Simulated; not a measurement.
C₂H₅NS, SMILES C=NCS: vertical energies of changing the electron count, run with an electronic-structure code through its Python package.

The script, `ip.py`:
```python
import dft as az

BASIS = 'def2-SVPD'
FUNCTIONAL = 'pbe'


def energy(molecule, charge=0, unpaired=0):
    calc = molecule.calculation().basis(gaussian=BASIS).functional(FUNCTIONAL)
    if charge:
        calc = calc.charge(charge)
    if unpaired:
        calc = calc.spin('collinear', total=unpaired)
    report = calc.run(threads=1, backend='cpu').report
    if report['published_state_doubts']:
        print('  doubts:', report['published_state_doubts'])
    return report['free_energy_ev']

geometry_ang = [
    ('C', (-0.106, 1.1723, -0.8949)),
    ('N', (-0.7532, 0.1434, -0.5209)),
    ('C', (0.1167, -0.8497, 0.0511)),
    ('S', (0.5701, -0.6364, 1.8288)),
    ('H', (0.9338, 1.3815, -0.8265)),
    ('H', (-0.7395, 2.0478, -1.364)),
    ('H', (-0.2892, -1.832, -0.0593)),
    ('H', (1.1424, -0.8799, -0.4804)),
    ('H', (-0.7865, -0.5932, 2.249)),
]
geometry = az.Crystal.molecule()
for symbol, xyz in geometry_ang:
    geometry = geometry.atom(symbol, xyz)

parent = energy(geometry, 0, 0)
cation = energy(geometry, 1, 1)
print(f'E(N)   = {parent:.5f} eV')
print(f'E(N-1) = {cation:.5f} eV  (1 unpaired)')
print(f'vertical ionisation energy {cation - parent:.3f} eV')
anion = energy(geometry, -1, 1)
print(f'E(N+1) = {anion:.5f} eV  (1 unpaired)')
print(f'vertical electron affinity {parent - anion:.3f} eV' + ('' if anion < parent else ' (unbound in this basis)'))
print(f'fundamental gap IP - EA = {cation + anion - 2 * parent:.3f} eV')
```

What does it cost to change the electron count at this fixed geometry?

At this unrelaxed geometry removing an electron costs 9.15 eV and an added one is unbound in this basis (by 0.52 eV).

The output:

```console
$ python ip.py
E(N)   = -14464.57997 eV
E(N-1) = -14455.43041 eV  (1 unpaired)
vertical ionisation energy 9.150 eV
E(N+1) = -14464.06264 eV  (1 unpaired)
vertical electron affinity -0.517 eV (unbound in this basis)
fundamental gap IP - EA = 9.667 eV
```

Reading the output:
- Total energies depend on the basis set; only differences at equal settings carry meaning.
- The geometry is a force-field or estimated start, not a minimum of this method, and the basis set is short of its limit. All parts are taken at fixed geometry, without zero-point energy. At an unrelaxed start these energies can be a whole eV from those at the minimum, and a small affinity can change sign.
- A negative electron affinity means that the anion is unbound here; its size hangs on the basis and tends to about zero as the basis grows, and so does its part in any gap built on it.
- Hardware and time: 31 s on 1 thread of Arm Neoverse V1 (shared host), peak memory 0.34 GiB.
